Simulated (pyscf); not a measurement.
## Insertion: H₃C–CH(Cl)–Cl + F–C:–F [singlet] → F–CH(F)–CH₂–CH(Cl)–Cl

Gas phase, singlet surface, charge 0. Bonds broken: C1–H5. Bonds formed: C1–C10, H5–C10. Structures and frequencies: ωB97X-D3(BJ)/def2-SVP in PySCF.

Transition state (Å):

```xyz
11

C     -0.5928    -0.0700     0.1312
C     -1.7101    -0.3888    -0.8759
Cl    -2.6213    -1.8135    -0.3472
Cl    -2.7639     0.9827    -1.1888
H     -0.3496    -0.3037     1.3410
H     -0.0671     0.8502    -0.1498
H      0.1305    -0.9213    -0.0287
H     -1.2327    -0.6535    -1.8292
F     -0.5975     1.3702     2.2657
C     -1.3748     0.5106     1.5472
F     -1.8963    -0.4011     2.4137
```

One imaginary mode, 1153i cm⁻¹; descent along it reached the two sides named, in the forms told below.

```json
[
 {"bond": "C1–H5", "change": "breaks", "reactant side (Å)": "1.098", "saddle": "1.256", "product side": "2.168"},
 {"bond": "C1–C10", "change": "forms", "reactant side (Å)": "4.0", "saddle": "1.719", "product side": "1.522"},
 {"bond": "H5–C10", "change": "forms", "reactant side (Å)": "3.2", "saddle": "1.325", "product side": "1.106"}
]
```

Electronic energies relative to the separated reactants (kcal/mol):

```
level                   barrier  reaction energy  reverse barrier
----------------------  -------  ---------------  ---------------
ωB97X-D3(BJ)/def2-TZVP     69.1            -59.9            129.0
PBE/def2-TZVP              60.3            -58.1            118.4
r²SCAN/def2-TZVP           62.4            -61.3            123.7
B3LYP-D3(BJ)/def2-TZVP     67.6            -58.5            126.2
PBE0-D3(BJ)/def2-TZVP      62.1            -63.5            125.5
M06-2X/def2-TZVP           66.0            -61.2            127.2
ωB97M-D3(BJ)/def2-TZVP     69.8            -57.0            126.8
HF/def2-TZVP               92.4            -51.2            143.6
```

With ωB97M-D3(BJ)/def2-TZVP energies and thermal terms (ideal gas, 1 atm, RRHO with modes under 100 cm⁻¹ raised to 100, one conformer, R ln 2 for chiral ones without a mode under 150 cm⁻¹), in kcal/mol:

```tsv
T (K)	ΔH‡	ΔG‡	ΔH	ΔG
298	69.1	81.7	-53.4	-40.6
600	69.5	94.3	-53.1	-27.8
900	70.1	106.6	-52.4	-15.3
1200	70.8	118.7	-51.4	-3.1
```

On the product side the descent ends in a point that may be a rotor saddle (no frequency run), 5.9 kcal/mol over the lowest minimum found and 123.1 kcal/mol under the saddle at ωB97X-D3(BJ)/def2-TZVP. From the product side, F–C•(F)–CH₂–CH(Cl)–Cl + H• lies, by one bond made or cut, 18.2 kcal/mol under this saddle at ωB97M-D3(BJ)/def2-TZVP. One saddle was located; it need not be the lowest between these sides.
